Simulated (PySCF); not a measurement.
Isomers of C5H12O, mass 88.089 u with the commonest isotopes. Method used: PBE0/pcSseg-1 in PySCF (dipole) on a GFN2-xTB geometry, gas phase. One conformer each, none proved a minimum here; rigid rotors.

Task: Order these by radius of gyration √(Σ m r²/M), largest first.
A. `[CH3:1][CH2:2][CH2:3][O:4][CH2:5][CH3:6]` with C1–C2–C3–O4 180°, C2–C3–O4–C5 180°, C3–O4–C5–C6 180°
B. `[CH3:1][CH2:2][CH2:3][C@@H:4]([CH3:5])[OH:6]` with C1–C2–C3–C4 180°, C2–C3–C4–C5 176°, C3–C4–O6–H -174°
C. `[CH3:1][CH2:2][C@H:3]([CH3:4])[CH2:5][OH:6]` with C1–C2–C3–C4 -163°, C2–C3–C5–O6 58°, C3–C5–O6–H 59°

Result: A (2.187 Å), B (1.977 Å), C (1.795 Å).

Task: Order these by rotational constant A, smallest first.
A. `[CH3:1][CH2:2][C@H:3]([CH3:4])[CH2:5][OH:6]` with C1–C2–C3–C4 -163°, C2–C3–C5–O6 58°, C3–C5–O6–H 59°
B. `[CH3:1][CH2:2][CH2:3][O:4][CH2:5][CH3:6]` with C1–C2–C3–O4 180°, C2–C3–O4–C5 180°, C3–O4–C5–C6 180°
C. `[CH3:1][CH2:2][CH2:3][C@@H:4]([CH3:5])[OH:6]` with C1–C2–C3–C4 180°, C2–C3–C4–C5 176°, C3–C4–O6–H -174°

Result: A (4163 MHz), C (7294 MHz), B (15852 MHz).

Task: Order these by dipole moment, smallest first.
A. `[CH3:1][CH2:2][CH2:3][CH2:4][O:5][CH3:6]` with C1–C2–C3–C4 179°, C2–C3–C4–O5 -59°, C3–C4–O5–C6 -72°
B. `[CH3:1][CH2:2][CH2:3][C@@H:4]([CH3:5])[OH:6]` with C1–C2–C3–C4 180°, C2–C3–C4–C5 176°, C3–C4–O6–H -174°
C. `[CH3:1][CH2:2][CH2:3][O:4][CH2:5][CH3:6]` with C1–C2–C3–O4 180°, C2–C3–O4–C5 180°, C3–O4–C5–C6 180°

Result: C (1.10 D), A (1.25 D), B (1.57 D).

```
       SMILES  point group  Ia (u·Å²)  Ib (u·Å²)  Ic (u·Å²)      κ  μa (D)  μb (D)  μc (D)
CCC[C@@H](C)O           C1      69.29     288.04     331.31  -0.92    1.18    0.67    0.79
       CCCCOC           C1      70.46     298.11     320.65  -0.96    0.19    0.01    1.24
 CC[C@H](C)CO           C1     121.41     189.55     256.67  -0.36    0.16    1.59    0.45
       CCCOCC           Cs      31.88     397.44     413.54  -0.99    0.08    1.09    0.00
```

Timing: 4 timed runs behind this (PBE0/pcSseg-1 NMR shielding; inputs of 18 atoms) needed 16 to 42 s of wall time each, on one thread (processor not recorded).
